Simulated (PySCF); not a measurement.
Isomers of C3H6Cl2. Theory: PBE0-D3(BJ)/def2-SVP geometry optimisation, gas phase (PySCF 2.14.0). One conformer each; no zero-point energy, no entropy. No frequencies were run at this level. Point groups hold within 0.08 Å.

Question: Rank from lowest to highest electronic energy at this level (kJ/mol).
A. `[CH3:1][CH2:2][CH:3]([Cl:4])[Cl:5]` with C1–C2–C3–Cl4 -62° (1,1-dichloropropane)
B. `[CH3:1][C@@H:2]([Cl:3])[CH2:4][Cl:5]` with C1–C2–C4–Cl5 65°

Answer: B (0.0), A (10.2).

Neighbours about 10 kJ/mol apart or less (C[C@@H](Cl)CCl and CCC(Cl)Cl) can change places with a better method, another conformer or zero-point energy.

```
        SMILES       E (Eh)  E rel (kJ/mol)  dipole (D)  point group     A, B, C (MHz)
C[C@@H](Cl)CCl  -1037.52647             0.0        0.43           C1  6875, 1469, 1264
     CCC(Cl)Cl  -1037.52260            10.2        1.98           Cs  3067, 2798, 1735
```

Q: How do the relative energies change in single points at PBE0/pcSseg-1 (no added dispersion term) on the same geometries?

A: 
```
        SMILES  PBE0-D3(BJ)/def2-SVP (kJ/mol)  PBE0/pcSseg-1 (kJ/mol)  shift
C[C@@H](Cl)CCl                            0.0                     0.0    0.0
     CCC(Cl)Cl                           10.2                    13.6   +3.4
```

Each column counts from its own lowest isomer. The order is unchanged; the largest shift is 3.4 kJ/mol.

Wall times with 11 atoms in the input: PBE0/pcSseg-1 NMR shielding (2 runs), 11 to 12 s each; PBE0-D3(BJ)/def2-SVP geometry optimisation (2 runs), 23 to 27 s each. They ran on one thread of AMD EPYC 7B13 or Intel Xeon Platinum 8488C. This isn't a like-for-like benchmark. The hosts were shared, so the times are rough.
